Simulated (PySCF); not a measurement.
Match the calculated data to a structure.

All candidates are C4H7ClO.

| technique | computed result |
| --- | --- |
| Polarisability | 70.4 au [B3LYP/def2-SVPD] |
| UV, first state | lowest singlet excitation: 5.64 eV (220 nm, f = 0.005) [TDDFT B3LYP/def2-SVPD] |
| UV, strongest line | among the 6 lowest singlet transitions: S4 at 6.35 eV (195 nm, f = 0.300) [TDDFT B3LYP/def2-SVPD] |
| Dipole | 1.95 D [B3LYP/def2-SVPD] |
| Rotational structure | rotational constants A, B, C: 5.326, 1.665, 1.289 GHz [PBE0-D3(BJ)/def2-SVP] |

Electronic properties: PySCF, gas phase, density fitting. Levels stand in brackets. The structure is a single PBE0-D3(BJ)/def2-SVP conformer in the gas phase; no vibrational or solvent corrections.

**Question.** Which candidate is it?
A. `ClC[C@H]1CCO1`
B. `Cl[C@@H]1CCOC1`
C. `CO/C(C)=C/Cl`

**Answer.** C. It is `CO/C(C)=C/Cl`. Numbering: `[CH3:1][O:2]/[C:3]([CH3:4])=[CH:5]/[Cl:6]`. Its formula, C4H7ClO, gives 1 degree of unsaturation: 0 rings and 1 π bond in the structure found. The optimised geometry has point group Cs and is an asymmetric top.

The others, at the same levels:
- `Cl[C@@H]1CCOC1` fails: its computed lowest singlet excitation is 6.71 eV (185 nm, f = 0.007) (against 5.64 eV), strongest line among the 6 lowest singlet transitions is S6 at 7.60 eV (163 nm, f = 0.028) (against S4 at 6.35 eV) and static isotropic polarisability is 64.5 au (against 70.4 au).
- `ClC[C@H]1CCO1` fails: its computed lowest singlet excitation is 6.43 eV (193 nm, f = 0.018) (against 5.64 eV), static isotropic polarisability is 65.1 au (against 70.4 au) and rotational constant A is 8.105 GHz (against 5.326 GHz).

Each candidate is one conformer, not necessarily the lowest. Dipoles, sizes and rotational constants follow the conformer. The torsions of the flexible species, by atom-mapped SMILES:
- `[CH3:1][O:2]/[C:3]([CH3:4])=[CH:5]/[Cl:6]`: C1–O2–C3–C4 180°
- `[Cl:1][CH2:2][C@H:3]1[CH2:4][CH2:5][O:6]1`: Cl1–C2–C3–C4 71°

The conformers of `Cl[C@@H]1CCOC1` aren't listed.

Wall time of the runs with 13 atoms in the input: TDDFT B3LYP/def2-SVPD (3 runs), 22 to 57 s each; PBE0-D3(BJ)/def2-SVP geometry optimisation (2 runs), 45 s to 3.2 min each. They ran on one thread of Intel Xeon Platinum 8488C (where recorded). Each time covers all that its run computed. Some hosts were shared with other jobs.
